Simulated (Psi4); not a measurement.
# C2H2F2 (vinylidene fluoride): HF/STO-3G

Aim: the vertical ionisation energy of C2H2F2 (vinylidene fluoride) at HF/STO-3G, from 2 runs. 

The calculation is run with Psi4 1.11.

2 further runs of the same task are left out: 2 set aside as unsound or not needed. Runs told in other sessions of the task aren't counted.

## 1. The molecule

C2H2F2: 6 atoms, total charge 0, spin state singlet. As SMILES, `C=C(F)F`. Geometry: relaxed at PBE0-D4/def2-TZVP.

Bond lengths: C1–C2 1.315 Å, C2–F3 1.313 Å, C2–F4 1.313 Å, C1–H5 1.079 Å, C1–H6 1.079 Å. Angles: C1–C2–F3 125.2°, C1–C2–F4 125.2°, F3–C2–F4 109.6°, C2–C1–H5 119.7°, C2–C1–H6 119.7°, H5–C1–H6 120.6°.

## 2. Energy and forces at HF/STO-3G

input.json reads:

```json
{
  "schema_name": "qcschema_input",
  "schema_version": 1,
  "molecule": {
    "schema_name": "qcschema_molecule",
    "schema_version": 2,
    "symbols": ["C", "C", "F", "F", "H", "H"],
    "geometry": [-0.21901926, 0.890061, -1.0287669, 0.19842124, -0.74568593, 0.79387394, -0.85963641, -0.68710442, 3.03792372, 1.73703625, -2.68737952, 0.64817606, 0.74493004, 0.68143524, -2.81266836, -1.52236337, 2.42792012, -0.72603278],
    "molecular_charge": 0,
    "molecular_multiplicity": 1,
    "fix_symmetry": "c1",
    "fix_com": true,
    "fix_orientation": true
  },
  "driver": "gradient",
  "model": {
    "method": "hf",
    "basis": "STO-3G"
  },
  "keywords": {
    "puream": true,
    "e_convergence": 1e-09,
    "d_convergence": 1e-08,
    "scf_type": "pk",
    "scf_properties": ["MULLIKEN_CHARGES", "DIPOLE", "WIBERG_LOWDIN_INDICES"]
  }
}
```

Run with:

```bash
$ psi4 --qcschema input.json -n 1 --memory 1600MB
```

stdout:

```text
[...]
  Running in c1 symmetry.
[...]
  Nuclear repulsion =  118.253191779495253
[...]
  Multiplicity = 1
[...]
  Nalpha       = 16
  Nbeta        = 16
[...]
    Number of basis functions: 22
[...]
   @RHF iter   1:  -271.88779609839321   -1.86387e+00   1.80811e-02 DIIS/ADIIS
[...]
   @RHF iter  10:  -271.99733876199610   -2.27374e-12   9.81250e-09 DIIS
[...]
    Orbital Energies [Eh]
    ---------------------
    Doubly Occupied:
       1A    -25.997758     2A    -25.997624     3A    -11.199425
       4A    -11.016478     5A     -1.595588     6A     -1.522993
       7A     -0.994487     8A     -0.751812     9A     -0.659714
      10A     -0.642138    11A     -0.629045    12A     -0.526649
      13A     -0.513073    14A     -0.489200    15A     -0.481027
      16A     -0.300976
[...]
  @RHF Final Energy:  -271.99733876199610
   => Energetics <=
    Nuclear Repulsion Energy =            118.2531917794952534
    One-Electron Energy =                -613.8650811872173563
    Two-Electron Energy =                 223.6145506457260126
    Total Energy =                       -271.9973387619961045
[...]
 Multipole Moments:
 ------------------------------------------------------------------------------------
     Multipole            Electronic (a.u.)      Nuclear  (a.u.)        Total (a.u.)
 ------------------------------------------------------------------------------------
 L = 1.  Multiply by 2.5417464519 to convert [e a0] to [Debye]
 Dipole X            :         -7.0361597            6.9955771           -0.0405826
 Dipole Y            :         26.5537069          -26.3947497            0.1589572
 Dipole Z            :        -28.4039845           28.2268391           -0.1771454
 Magnitude           :                                                    0.2414432
[...]
  Mulliken Charges: (a.u.)
   Center  Symbol    Alpha    Beta     Spin     Total
       1     C     3.10201  3.10201  0.00000 -0.20402
       2     C     2.84511  2.84511  0.00000  0.30979
       3     F     4.56644  4.56644  0.00000 -0.13288
       4     F     4.56644  4.56644  0.00000 -0.13288
       5     H     0.46000  0.46000  0.00000  0.08000
       6     H     0.46000  0.46000  0.00000  0.08000
   Total alpha = 16.00000, Total beta = 16.00000, Total charge = -0.00000
  Wiberg Bond Indices using Orthogonal Lowdin Orbitals:
[...]
  -Total Gradient:
     Atom            X                  Y                   Z
    ------   -----------------  -----------------  -----------------
       1        0.000653780283    -0.002480912603     0.002737083346
       2        0.006918719792    -0.027118448428     0.030218030229
       3        0.023091288600    -0.004988399416    -0.042744308866
       4       -0.031216261305     0.036839534511     0.007244376988
       5        0.002704351212    -0.003001617852    -0.000952131427
       6       -0.002151878581     0.000749843788     0.003496949729
[...]
```

The result, in JSON:

```text
{
 "driver": "gradient",
 "model": {
  "method": "hf",
  "basis": "STO-3G"
 },
 "success": true,
 "return_result": [0.0006537802833639361, -0.002480912602532276, 0.002737083346440017, 0.006918719792418702, -0.027118448427955726, 0.03021803022866392, 0.023091288599546372, -0.00498839941597142, -0.04274430886551989, -0.03121626130531363, 0.036839534511001915, 0.007244376988326827, 0.0027043512115018653, -0.00300161785182209, -0.0009521314267217362, -0.002151878581372002, 0.0007498437877410113, 0.003496949728937458],
 "properties": {
  "calcinfo_nbasis": 22,
  "calcinfo_nmo": 22,
  "calcinfo_nalpha": 16,
  "calcinfo_nbeta": 16,
  "calcinfo_natom": 6,
  "nuclear_repulsion_energy": 118.25319177949525,
  "return_energy": -271.9973387619961,
  "return_gradient": [0.0006537802833639361, -0.002480912602532276, 0.002737083346440017, 0.006918719792418702, -0.027118448427955726, 0.03021803022866392, 0.023091288599546372, -0.00498839941597142, -0.04274430886551989, -0.03121626130531363, 0.036839534511001915, 0.007244376988326827, 0.0027043512115018653, -0.00300161785182209, -0.0009521314267217362, -0.002151878581372002, 0.0007498437877410113, 0.003496949728937458],
  "scf_one_electron_energy": -613.8650811872174,
  "scf_two_electron_energy": 223.614550645726,
  "scf_dipole_moment": [-0.040582570580855126, 0.1589572243861248, -0.17714538146834968],
  "scf_total_energy": -271.9973387619961,
  "scf_total_gradient": [0.0006537802833639361, -0.002480912602532276, 0.002737083346440017, 0.006918719792418702, -0.027118448427955726, 0.03021803022866392, 0.023091288599546372, -0.00498839941597142, -0.04274430886551989, -0.03121626130531363, 0.036839534511001915, 0.007244376988326827, 0.0027043512115018653, -0.00300161785182209, -0.0009521314267217362, -0.002151878581372002, 0.0007498437877410113, 0.003496949728937458],
  "scf_iterations": 10
 }
}
```

Run time: 2.1 s. Hardware: 1 thread of Intel Xeon Platinum 8259CL at 2.50GHz (Skylake/Cascade Lake), shared host; peak memory 0.18 GiB.

## 3. The doublet cation

c2h2f2.inp reads:

```
memory 1600 mb

molecule mol {
  1 2
  C     -0.115900     0.471000    -0.544400
  C      0.105000    -0.394600     0.420100
  F     -0.454900    -0.363600     1.607600
  F      0.919200    -1.422100     0.343000
  H      0.394200     0.360600    -1.488400
  H     -0.805600     1.284800    -0.384200
  symmetry c1
  no_reorient
  no_com
}

set {
  basis         STO-3G
  reference     uhf
  puream        true
  e_convergence 1e-09
  d_convergence 1e-08
  scf_type      pk
  maxiter       100
}

E, wfn = gradient("scf", return_wfn=True)
oeprop(wfn, "DIPOLE", "MULLIKEN_CHARGES", "LOWDIN_CHARGES", title="SCF")
```

Run with:

```bash
$ psi4 -i c2h2f2.inp -o c2h2f2.out -n 1
```

c2h2f2.out, shortened:

```text
[...]
  Running in c1 symmetry.
[...]
  Nuclear repulsion =  118.253191627133290
[...]
  Multiplicity = 2
[...]
  Nalpha       = 16
  Nbeta        = 15
[...]
    Number of basis functions: 22
[...]
   @UHF iter   1:  -271.55811786206766   -1.53419e+00   2.19758e-02 DIIS/ADIIS
[...]
   @UHF iter  14:  -271.72504343044568   -2.84217e-13   5.32131e-09 DIIS
[...]
   @S^2 Observed:                7.596045479E-01
[...]
  @UHF Final Energy:  -271.72504343044568
   => Energetics <=
    Nuclear Repulsion Energy =            118.2531916271332904
    One-Electron Energy =                -602.1495173815014823
    Two-Electron Energy =                 212.1712823239225258
    Total Energy =                       -271.7250434304456803
  UHF NO Occupations:
  HONO-2 :   14  A 1.9984264
  HONO-1 :   15  A 1.9976378
  HONO-0 :   16  A 1.0000000
  LUNO+0 :   17  A 0.0023622
  LUNO+1 :   18  A 0.0015736
[...]
  -Total Gradient:
     Atom            X                  Y                   Z
    ------   -----------------  -----------------  -----------------
       1        0.025458109996    -0.099677944159     0.111035146346
       2       -0.033753907934     0.132256627769    -0.147370876013
       3        0.002287201396    -0.009095068102     0.010210431974
       4        0.002376342122    -0.009168180600     0.010135373945
       5       -0.006187664565    -0.000998240917     0.015371039587
       6        0.009819918985    -0.013317193992     0.000618884161
[...]
 Multipole Moments:
 ------------------------------------------------------------------------------------
     Multipole            Electronic (a.u.)      Nuclear  (a.u.)        Total (a.u.)
 ------------------------------------------------------------------------------------
 L = 1.  Multiply by 2.5417464519 to convert [e a0] to [Debye]
 Dipole X            :         -6.9866083            6.9955771            0.0089688
 Dipole Y            :         26.3913096          -26.3947497           -0.0034401
 Dipole Z            :        -28.2600036           28.2268391           -0.0331645
 Magnitude           :                                                    0.0345276
[...]
  Mulliken Charges: (a.u.)
   Center  Symbol    Alpha    Beta     Spin     Total
       1     C     3.42967  2.58720  0.84246 -0.01687
       2     C     2.77774  2.69750  0.08024  0.52476
       3     F     4.53416  4.43451  0.09965  0.03134
[...]
```

Run time: 2.2 s. Hardware: 1 thread of Intel Xeon Platinum 8259CL at 2.50GHz (Skylake/Cascade Lake), shared host; peak memory 0.18 GiB.

## 4. Outcome

At HF/STO-3G:

| quantity | value |
| --- | --- |
| singlet C2H2F2: total energy | -271.99734 Eh |
| singlet C2H2F2: dipole moment | 0.61 D |
| singlet C2H2F2: HOMO energy | -8.19 eV |
| singlet C2H2F2: LUMO energy | 8.66 eV |
| singlet C2H2F2: HOMO–LUMO gap | 16.85 eV |
| singlet C2H2F2: largest force on an atom | 2.511 eV/Å |
| doublet cation: total energy | -271.72504 Eh |
| doublet cation: HOMO energy (highest over α and β) | -19.60 eV |
| doublet cation: LUMO energy (lowest over α and β) | -6.85 eV |
| doublet cation: ⟨S²⟩ | 0.760 |
| doublet cation: largest force on an atom | 10.329 eV/Å |
| vertical ionisation energy (to the doublet cation) | 7.410 eV |

Removing an electron at fixed nuclei costs 7.41 eV (171 kcal/mol). The largest force (singlet C2H2F2) is 2.51 eV/Å: the shape isn't a stationary point for this species at this level. The negative HOMO energy of the first species, 8.19 eV, lies 0.78 eV above that difference. In a minimal basis such a difference can be off by several eV, whatever the method. Mulliken charges (singlet C2H2F2) run from -0.20 on C1 to +0.31 on C2. Mulliken charges (doublet cation) run from -0.02 on C1 to +0.52 on C2; they depend strongly on the basis.
